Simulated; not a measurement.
The input, for the program:

```yaml
crystal:
  periodic: [false, false, false]
  atoms:
    - {symbol: B, position_ang: [0.000000, 0.000000, -1.407767]}
    - {symbol: N, position_ang: [0.000000, 0.000000, -0.133267]}
    - {symbol: Si, position_ang: [0.000000, 0.000000, 1.541033]}
basis:
  gaussian: {orbitals: "6-31G*"}
magnetization: {spin_polarized: false, initial_magnetization: 4}
correlation: {method: bccd, electrons: outside_noble_gas, diis_vectors: 4}
accuracy: high
```

```sh
$ dft run in.yaml --threads 1 --pin off --events-out ev --progress --plain --max-ram 2393MiB
```

Log:

```
893 factors; integrals over basis functions are off by at most 3.7e-9 eV
mean field evaluation 1: about -10006.7149 eV, gradient 3.1e1 eV
mean field evaluation 2: about -10006.7693 eV, gradient 3.1e1 eV
mean field evaluation 4: about -10010.3683 eV, gradient 4.3e0 eV
mean field evaluation 8: about -10010.5058 eV, gradient 2.0e-1 eV
mean field evaluation 16: about -10010.5061 eV, gradient 1.2e-8 eV
mean field evaluation 32: about -10008.5471 eV, gradient 3.2e-1 eV
mean field evaluation 64: about -10008.0141 eV, gradient 1.6e-1 eV
mean field evaluation 96: about -10008.4911 eV, gradient 3.1e-1 eV
mean field evaluation 128: about -10008.2443 eV, gradient 1.4e0 eV
mean field evaluation 160: about -10006.1989 eV, gradient 2.6e-1 eV
...
mean field -10010.50611431 eV, -367.8793143360 hartree, gradient 1.4e-8 eV, S^2 6.000000; 8 other end points of the search recorded, 0 dependent functions left out
...
determinant -10010.50611431 eV, -367.8793143360 hartree, with singles and doubles -10017.81040191 eV, -368.1477419545 hartree
determinant -10008.55375483 eV, -367.8075664486 hartree, with singles and doubles -10015.83717696 eV, -368.0752272749 hartree
determinant -10008.01448969 eV, -367.7877488201 hartree, with singles and doubles -10014.78813147 eV, -368.0366755644 hartree
determinant -10007.88130390 eV, -367.7828543327 hartree, with singles and doubles -10014.54496716 eV, -368.0277394407 hartree
determinant -10007.06086585 eV, -367.7527037906 hartree, with singles and doubles -10013.71088547 eV, -367.9970875041 hartree
7 core orbitals not correlated: weight in the atoms' cores, before any rotation towards them, 1.000 or more for the frozen orbitals, at most 0.000 for the correlated occupied ones
reference -10010.50611431 eV, -367.8793143360 hartree; 8, 4 occupied and 34, 38 virtual orbitals, 893 factors
second order -6.81457119 eV of doubles, -0.07470870 eV of singles
...
cycle  18  -7.28232679 eV  change   -2.6e-8 eV  update   8.7e-8
cycle  19  -7.28232681 eV  change   -1.4e-8 eV  update   5.0e-8
cycle  20  -7.28232627 eV  change    5.4e-7 eV  update   1.2e-7
cycle  21  -7.28232633 eV  change   -6.2e-8 eV  update   5.3e-8
cycle  22  -7.28232625 eV  change    8.0e-8 eV  update   2.6e-8
cycle  23  -7.28232625 eV  change    6.4e-9 eV  update   1.4e-8
cycle  24  -7.28232624 eV  change    3.4e-9 eV  update   6.8e-9
cycle  25  -7.28232624 eV  change    2.5e-9 eV  update   3.7e-9
cycle  26  -7.28232624 eV  change  -4.8e-10 eV  update   1.8e-9
cycle  27  -7.28232624 eV  change   5.5e-10 eV  update  8.7e-10
Total energy: -10017.78844055 eV, -368.1469348892 hartree
```

Ran on 1 thread of Intel Xeon Platinum 8259CL, shared host: 12 s wall, 0.23 GiB peak host memory.
